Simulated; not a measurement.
Candidate structures of CuI, relaxed level by level: CuI (Cmcm, No. 63; start mp-1007922; another space group than a measured phase of this formula); CuI (R-3m, No. 166; start mp-23306; another space group than a measured phase of this formula); CuI (model structure, Pm-3m, No. 221); zinc-blende CuI. Levels: LDA (PAW), PBEsol (plane waves, PAW), r²SCAN (PAW).

Problem. Which structure has the lowest energy at each level, and how far above it lie the others?

Solution. Lowest: LDA, zinc-blende CuI; PBEsol, zinc-blende CuI; r²SCAN, zinc-blende CuI. Energies above the lowest of these candidates, meV/atom:

| structure | LDA | PBEsol | r²SCAN |
|---|---|---|---|
| zinc-blende CuI | 0 | 0 | 0 |
| CuI (Cmcm, No. 63; start mp-1007922; another space group than a measured phase of this formula) | 84 | 69 | 51 |
| CuI (R-3m, No. 166; start mp-23306; another space group than a measured phase of this formula) | 277 | 260 | 255 |
| CuI (model structure, Pm-3m, No. 221) | 760 | 712 | 751 |

All these levels agree on the lowest structure.

A measured cell is on file for: zinc-blende CuI.

Static-lattice energies; unlike cells have unlike k meshes, which leaves some meV/atom of uncertainty, and other structures than these can lie lower.

Note: the relaxation could not lower the start's symmetry, so the cell can be a saddle point above a distorted one.

A model structure was made by putting elements into a prototype or built by hand; it is no filed structure, need not be a known phase, and can be a saddle point held by its symmetry.

A start named mp-… is a Materials Project structure, which can be a computed phase never made.
